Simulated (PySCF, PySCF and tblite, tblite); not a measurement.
**C3H2O2: a path driven as a shift of bonds, and NMR exchange**

An exercise on one series of results from a longer session: the logs are not shown, and one member is left open.

Computed with tblite 0.8.0 (tight binding) and PySCF 2.14.0 (DFT, with response routines of our own); each step states its level. Atoms count from 0 throughout.

## The molecule as given

7 atoms, charge 0, multiplicity 1; geometry from: force field or distance geometry start.

Bonds of the start (Å): C0–C1 1.22, C0–H5 1.05, C1–C2 1.42, C2–O3 1.22, C2–O4 1.35, O4–H6 0.98.

The first run:

The job: settings as JSON, then the geometry in Å.

```
{"job": {"xc": "GFN2-xTB", "basis": "xTB", "kind": "relax"}, "charge": 0, "multiplicity": 1}
C      1.831700    -0.522500     0.326400
C      0.661200    -0.297000     0.077200
C     -0.707900    -0.045300    -0.197200
O     -1.493400    -0.884200    -0.610900
O     -1.092500     1.230900     0.020000
H      2.843500    -0.714700     0.537300
H     -2.039200     1.237700    -0.230900
```

Command:

```bash
$ OMP_NUM_THREADS=1 python ens_run.py task.json out
```

The driver reads the study from task.json and runs its stages one after another.

Among the steps run: GFN2-xTB relaxation, start minimum; Relaxed scan, to the middle; Relaxed scan, from the middle, back; Relaxed scan, from the middle, on; Nudged elastic band, leg 1; Saddle search, leg 1; DFT refinement, start: PBE0-D3(BJ)/def2-SVP; Shieldings, start: PBE0/pcSseg-1; Shieldings, saddle of leg 1: PBE0/pcSseg-1; Kinetics and line shapes; Shieldings, start: PBE/pcSseg-1; Single-point energy, saddle of leg 1: PBE/pcSseg-1; Second level: PBE/pcSseg-1 + D3(BJ); Shieldings, start: B3LYP/pcSseg-1; Single-point energy, saddle of leg 1: B3LYP/pcSseg-1; Second level: B3LYP/pcSseg-1 + D3(BJ).

One of the session's tables, all rows but one given; the rest of the session is left out.

Barriers by level (kcal/mol; entropies in cal/(mol K)). Zero-point and thermal terms come from xTB in every row. ΔG‡ leaves symmetry out; the rate counts one path; effective ΔG‡, where given, is the barrier that would give that rate by Eyring's equation alone:

| level | ΔE‡ | with zero-point | ΔH‡ | ΔG‡ (298 K) | k at 298 K (1/s) |
| --- | --- | --- | --- | --- | --- |
| GFN2-xTB | 34.29 | 31.29 | 31.14 | 31.39 | 6.1e-11 |
| PBE0-D3(BJ)/def2-SVP | ? | ? | ? | ? | ? |
| PBE0/pcSseg-1 + D3(BJ) | 33.53 | 30.53 | 30.38 | 30.63 | 2.2e-10 |
| B3LYP/pcSseg-1 + D3(BJ) | 34.59 | 31.59 | 31.44 | 31.69 | 3.7e-11 |

Estimate the missing values for PBE0-D3(BJ)/def2-SVP.

As computed: ΔE‡: 33.62; with zero-point: 30.62; ΔH‡: 30.47; ΔG‡ (298 K): 30.72; k at 298 K (1/s): 1.9e-10. In the column «ΔE‡» it lies between PBE0/pcSseg-1 + D3(BJ) (33.53) and GFN2-xTB (34.29).

Caveats from the session: The moving atom is hydrogen and the barrier is narrow, so tunnelling, which is left out, should speed the exchange.

Timing (inputs of 7 atoms), wall time on one thread of Arm Neoverse V1: B3LYP/pcSseg-1 NMR shielding in PySCF, 3.6 s; PBE0/pcSseg-1 NMR shielding in PySCF (2 runs), 3.8 to 5.7 s each; PBE/pcSseg-1 NMR shielding in PySCF, 6.1 s. The times give a sense of scale, and aren't a controlled comparison. The hosts were shared with other jobs.
